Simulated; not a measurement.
Input:

Input:
```yaml
crystal:
  periodic: [false, false, false]
  atoms:
    - {symbol: O, position_ang: [0.32344914, 1.28933772, 0.33469062]}
    - {symbol: C, position_ang: [-0.06628347, 0.13205167, 0.02906921]}
    - {symbol: N, position_ang: [0.99352240, -0.76892505, -0.43544358]}
    - {symbol: C, position_ang: [-1.34549177, -0.39777089, 0.05614525]}
    - {symbol: H, position_ang: [0.80714627, -1.72470693, -0.15261941]}
    - {symbol: H, position_ang: [-1.55170757, -1.39883087, -0.30543238]}
    - {symbol: H, position_ang: [-2.18037315, 0.23739520, 0.32008866]}
    - {symbol: H, position_ang: [1.85333598, -0.45176843, -0.00274350]}
basis:
  gaussian:
    orbitals: aug-cc-pVDZ
total_charge: -1
magnetization: {spin_polarized: false}
correlation: {method: ccsd_t, electrons: outside_noble_gas}
output: {forces: true}
```

Question: Which total energy does the run end on?

Answer: -208.11188 Eh (CCSD(T)/aug-cc-pVDZ). The basis has 128 functions. The run takes very roughly 4 core-minutes.
